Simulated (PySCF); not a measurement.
## Calibrating a computed gas-phase basicity (−ΔG)

Computed at ωB97X-D3(BJ)/def2-TZVP // PBE0-D3(BJ)/def2-SVP with PySCF (density fitting, grid level 2). Zero-point and thermal terms (298.15 K, 1 bar) come from unscaled PBE0-D3(BJ)/def2-SVP harmonic frequencies, with soft modes damped to free rotors in the entropy.

```
                                  molecule  computed / kJ/mol  measured / kJ/mol
             methoxyethane, `CCOC` (C3H8O)                788                781
        2-methoxyethanol, `COCCO` (C3H8O2)                802                730
                     `C=COC(C)=O` (C4H6O2)                816                783
 gamma-butyrolactone, `O=C1CCCO1` (C4H6O2)                819                808
ethyl isopropyl ether, `CCOC(C)C` (C5H12O)                820                  ?
                           `C=COC` (C3H6O)                838                830
```

Task: Fit a straight line to the complete rows and predict the measured value of ethyl isopropyl ether, `CCOC(C)C` (C5H12O).

Result: measured = -341.8 + 1.388·computed (5 points, rms 24 kJ/mol, correlation 0.699). At 820 this gives 796 kJ/mol; the measured value is 814 kJ/mol, so the fit is off by 18. The points scatter widely, so the line says little.

Measured values: NIST Chemistry WebBook, evaluated or the median of agreeing entries.

2-methoxyethanol, vinyl acetate: the gap is larger than usual, and may come from another state, site, conformer or species, from the functional or basis, or from an outlying measurement.

(ethyl isopropyl ether) Hardware: 1 thread of Intel Xeon 6975P-C, shared with other jobs. Command: `OMP_NUM_THREADS=1 python redox_run.py task.json out`. Structures, frequencies and single points: 16 min.
